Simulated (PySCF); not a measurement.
# One shape, several levels: CH5Al (SMILES [CH3][AlH2])

Aim: a comparison of 4 runs (M06-2X/STO-6G, SVWN5/STO-6G, r2SCAN/STO-6G, wB97X-V/STO-6G) of CH5Al. Input form: a Python script.

The calculation is run with PySCF 2.14.0.

### 1 Starting point

The species is CH5Al (7 atoms), meant as a singlet with charge 0. As SMILES, `[CH3][AlH2]`. The coordinates come from a PBE0-D4/def2-TZVP relaxation.

Bond lengths: C1–Al2 1.950 Å, C1–H3 1.093 Å, C1–H4 1.097 Å, C1–H5 1.093 Å, Al2–H6 1.590 Å, Al2–H7 1.590 Å. Angles: C1–Al2–H6 120.6°, C1–Al2–H7 120.6°, Al2–C1–H3 112.6°, Al2–C1–H4 109.5°, Al2–C1–H5 112.5°, H6–Al2–H7 118.8°, H3–C1–H4 106.7°, H3–C1–H5 108.6°, H4–C1–H5 106.6°.

### 2 The energy at M06-2X/STO-6G (run 1)

Contents of calc.py:

```python
from pyscf import gto, dft

mol = gto.Mole()
mol.atom = '''
C   -0.448500  -0.695600  -0.355500
Al   0.562900   0.778300   0.424700
H   -1.063100  -1.219600   0.380800
H   -1.134400  -0.306400  -1.118200
H    0.193400  -1.425500  -0.855600
H    0.016000   1.549300   1.703400
H    1.934800   1.251600  -0.225400
'''
mol.max_memory = 1860
mol.basis = 'sto-6g'
mol.charge = 0
mol.verbose = 3
mol.build()

mf = dft.RKS(mol, xc='m06-2x')
mf.conv_tol = 1e-10
mf.grids.level = 5
mf.kernel()
if not mf.converged:
    mf = mf.newton().run(mf.mo_coeff, mf.mo_occ)

energy = mf.e_tot
print('E = %.10f Eh' % energy)
```

Command:

```
$ OMP_NUM_THREADS=1 python calc.py
```

What it wrote:

```text
converged SCF energy = -282.438559957453
E = -282.4385599575 Eh
```

Run time: 3.9 s. Hardware: 1 thread of Intel Xeon Platinum 8488C (Sapphire Rapids), shared host; peak memory 0.21 GiB.

### 3 A single-point energy at SVWN5/STO-6G (run 2)

Contents of job.py:

```python
from pyscf import gto, dft

mol = gto.M(
    atom='''
C   -0.448500  -0.695600  -0.355500
Al   0.562900   0.778300   0.424700
H   -1.063100  -1.219600   0.380800
H   -1.134400  -0.306400  -1.118200
H    0.193400  -1.425500  -0.855600
H    0.016000   1.549300   1.703400
H    1.934800   1.251600  -0.225400
''',
    basis='sto-6g',
    max_memory=1860,
    spin=0,
    verbose=4,
)

mf = dft.RKS(mol)
mf.xc = 'svwn'
mf.grids.level = 5
mf.conv_tol = 1e-10
mf.kernel()
if not mf.converged:
    mf = mf.newton().run(mf.mo_coeff, mf.mo_occ)

e_tot = mf.e_tot
print('E(%s) = %.9f' % ('SVWN5', e_tot))
```

Command:

```
$ OMP_NUM_THREADS=1 python job.py
```

What it wrote:

```text
PySCF version 2.14.0

[... 73 lines left out ...]
converged SCF energy = -280.975469037384
E(SVWN5) = -280.975469037
```

It took 2.5 s on 1 thread of Intel Xeon Platinum 8488C (Sapphire Rapids), shared host; peak memory 0.15 GiB.

Run 3 isn't shown in full; the table further down has it.

### 4 A single-point energy at wB97X-V/STO-6G (run 4)

Contents of geometry.xyz:

```xyz
7
CH5Al
C     -0.448500    -0.695600    -0.355500
Al     0.562900     0.778300     0.424700
H     -1.063100    -1.219600     0.380800
H     -1.134400    -0.306400    -1.118200
H      0.193400    -1.425500    -0.855600
H      0.016000     1.549300     1.703400
H      1.934800     1.251600    -0.225400
```

Contents of calc.py:

```python
from pyscf import gto, dft

system = gto.M(
    atom='geometry.xyz',
    max_memory=1860,
    basis='sto-6g',
    verbose=4,
)

myscf = dft.RKS(system)
myscf.xc = 'wb97x-v'
myscf.nlcgrids.level = 1
myscf.conv_tol = 1e-10
myscf.grids.level = 5
myscf.kernel()
if not myscf.converged:
    myscf = myscf.newton().run(myscf.mo_coeff, myscf.mo_occ)

energy = myscf.e_tot
print('Final energy', energy)
```

Command:

```
$ OMP_NUM_THREADS=1 python calc.py
```

What it wrote:

```text
PySCF version 2.14.0

[... 82 lines left out ...]
converged SCF energy = -282.45159565756
Final energy -282.45159565756046
```

Wall time 25 s (1 thread of Intel Xeon Platinum 8488C (Sapphire Rapids), shared host); peak memory 0.21 GiB.

### 5 Overview of the runs

```csv
run,level,nlc grid,energy (Eh),dipole moment (D),HOMO energy (eV),LUMO energy (eV),wall time
1,M06-2X/STO-6G,–,-282.438560,0.02,-6.93,5.26,3.9 s
2,SVWN5/STO-6G,–,-280.975469,0.10,-4.15,3.00,2.5 s
3,r2SCAN/STO-6G,–,-282.449891,0.06,-4.65,3.62,4.8 s
4,wB97X-V/STO-6G,1,-282.451596,0.02,-8.16,6.85,25 s
```

### 6 What came out

| quantity | value |
| --- | --- |
| run 4: total energy | -282.45160 Eh |
| run 4: dipole moment | 0.02 D |
| run 4: HOMO energy | -8.16 eV |
| run 4: LUMO energy | 6.85 eV |
| run 4: HOMO–LUMO gap | 15.01 eV |

What this shows: The dipole moment (its size) runs from 0.02 D (M06-2X/STO-6G) to 0.10 D (SVWN5/STO-6G). The HOMO–LUMO gap runs from 7.14 eV (SVWN5/STO-6G) to 15.01 eV (wB97X-V/STO-6G). Totals of different functionals can't be ranked against each other. In runs 1, 2, 3, 4 the basis is minimal, so the values are rough. All runs together took 36 s, the longest 25 s.
